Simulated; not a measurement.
One elementary step

Start structure (CH2F3 (charge -1), singlet), relaxed at PBE0-D4/def2-TZVPD:

| atom | x (Å) | y (Å) | z (Å) |
| --- | --- | --- | --- |
| F1 | -1.2107 | -0.9275 | 0.3723 |
| C2 | -0.3082 | -0.0781 | -0.2347 |
| F3 | 0.0784 | -0.7113 | -1.3983 |
| F4 | 1.7416 | 0.7550 | 1.3634 |
| H5 | -0.8744 | 0.8118 | -0.5381 |
| H6 | 0.5734 | 0.1502 | 0.4353 |

The step: [CH₂F₂ ([F][CH2][F]) + F]⁻ → [CH₂F₂ ([F][CH2][F]) + F]⁻; bonds formed: C2–F4; bonds broken: F1–C2. Basis: def2-TZVPPD and def2-QZVPPD; cores frozen in the correlated methods. Extrapolation: Hartree–Fock as exp(−7.88 √X), correlation as X^−2.97. Energies below are by CCSD(T) at an estimated basis limit (MP2 extrapolated from triple and quadruple zeta, plus CCSD(T) − MP2 in triple zeta).

(1) What are the electronic barrier and the energy of the step, from the start structure to the end structure? (Judge from chemistry; the value comes from the calculation.)

T1 diagnostic: at most 0.019.

Answers

(1) By the calculation: Barrier 20.24 kcal/mol; step energy 0.00 kcal/mol (both ends alike: a degenerate step); reverse barrier, their difference, 20.24 kcal/mol. Barrier and step energy count from the start structure, the reverse barrier from the end structure.

The saddle point: One imaginary mode of 533i cm⁻¹.
| pair | start (Å) | saddle (Å) | end (Å) |
| --- | --- | --- | --- |
| C2–F4 | 2.73 | 1.80 | 1.38 |
| F1–C2 | 1.38 | 1.80 | 2.73 |

Zero-point energy (harmonic, PBE0-D4): ZPE is 20.45 kcal/mol at the start and 20.25 kcal/mol at the saddle, so the barrier goes from 20.24 to 20.04 kcal/mol.

First-order rate constant out of the start structure at 298 K by transition-state theory, with harmonic vibrational free energies alone and no tunnelling: ΔA‡ = 20.69 kcal/mol, so k = (kB T/h) exp(−ΔA‡/kB T) ≈ 10^-2 s⁻¹ (an order of magnitude at best: rotation, the number of equivalent paths and anharmonicity are left out).

Labels in which every atom is bracketed show which atoms are joined, not bond orders.

For scale, one of the runs: CCSD(T)/def2-TZVPPD, 191 basis functions (an equivalent command: `dft run in.yaml --threads 4`). Time: 48 s of wall clock on 4 CPU threads; the host was shared. Peak host memory: 2.4 GiB.
